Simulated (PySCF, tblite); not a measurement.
Isomers of [C4H9P2]+ (charge +1), one GFN2-xTB conformer each. Single-point energies are computed at PBE0/pcSseg-1 (PySCF, gas phase, no added dispersion term), electronic only.

```json
{"SMILES": "C=C[C@@H]1C[P@@H+]1P", "GFN2-xTB relative energy (kJ/mol)": "0.0"}
{"SMILES": "C#C[P@@H+](C)CP", "GFN2-xTB relative energy (kJ/mol)": "49.3"}
```

Conformers: `[CH2:1]=[CH:2][C@@H:3]1[CH2:4][P@@H+:5]1[PH2:6]` (charge +1) with C1–C2–C3–C4 15°, C4–P5–P6–H 103° and -163°; `[CH:1]#[C:2][P@@H+:3]([CH3:4])[CH2:5][PH2:6]` (charge +1) with C2–P3–C5–P6 174°, P3–C5–P6–H -169° and 97°.

Problem. What does PBE0/pcSseg-1 give for the same structures?

Solution. 
| SMILES | PBE0/pcSseg-1 E (Eh) | PBE0/pcSseg-1 (kJ/mol) | GFN2-xTB (kJ/mol) | point group |
| --- | --- | --- | --- | --- |
| C=C[C@@H]1C[P@@H+]1P | -839.72241 | 0.0 | 0.0 | C1 |
| C#C[P@@H+](C)CP | -839.71310 | 24.4 | 49.3 | C1 |

Both levels put the same isomer lowest. As drawn, the lower has a three-membered ring, which the higher lacks.

Problem. Which frontier levels and rotational constants go with these structures?

Solution. 
```json
{"SMILES": "C=C[C@@H]1C[P@@H+]1P", "HOMO (eV, PBE0/pcSseg-1)": "-11.80", "LUMO (eV)": "-6.23", "A, B, C (MHz)": "3076, 1903, 1381"}
{"SMILES": "C#C[P@@H+](C)CP", "HOMO (eV, PBE0/pcSseg-1)": "-11.96", "LUMO (eV)": "-5.35", "A, B, C (MHz)": "4855, 1172, 1001"}
```

Problem. What happens when harmonic zero-point energies from GFN2-xTB frequencies are added?

Solution. 
```tsv
SMILES	ZPE (kJ/mol)	electronic (kJ/mol)	with ZPE (kJ/mol)
C=C[C@@H]1C[P@@H+]1P	290.8	0.0	0.0
C#C[P@@H+](C)CP	286.0	24.4	19.7
```

The zero-point energies span 4.8 kJ/mol. The order is unchanged.

Wall time of the runs with 15 atoms in the input, where recorded: PBE0/pcSseg-1 NMR shielding in PySCF (2 runs), 33 to 55 s each. They ran on one thread of Arm Neoverse N1 (where recorded). Each time covers all that its run computed. Some hosts were shared, so the times are rough.
